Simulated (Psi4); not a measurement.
thiooxirane (C2H4S), singlet, at a GFN2-xTB geometry. Base run: R2SCAN/3-21G in Psi4 1.11.

Geometry (Å):
```xyz
7

C      0.0117    -0.7271    -0.7985
S      0.0026    -0.0138     0.8534
C     -0.0166     0.7526    -0.7744
H     -0.8888    -1.2598    -1.0721
H      0.9305    -1.2249    -1.0772
H      0.8823     1.2940    -1.0361
H     -0.9370     1.2592    -1.0311
```
All else is at Psi4's defaults (density fitting, Cartesian functions).
Base energy -474.26343 Eh.

Variants of this job, named by their change:

```tsv
change	ΔE vs base (eV)	<S^2>	SCF cycles	dipole (D)
base	0.00	0.000	8	2.09
charge = 1; multiplicity = 2	9.13	0.754	9	-
charge = 2; multiplicity = 1	27.76	0.000	8	-
reference = unrestricted	0.00	0.000	8	2.09
charge = 0; multiplicity = 3	5.12	2.004	8	0.75
charge = -1; multiplicity = 2	3.12	0.754	8	-
charge = 1; multiplicity = 4	16.35	3.755	10	-
charge = 0; multiplicity = 5	12.76	6.006	9	1.47
```

Open shells are given as the SCF converged; they aren't shown to be the lowest states, and a large step between rows can be another state.

All states are at the same geometry, so the differences are vertical. Another spin state of an ion may lie lower. Anions depend strongly on diffuse functions, and one that lies above the neutral species isn't bound at this level. A row whose <S^2> is well above S(S+1) is a mixture of spin states.
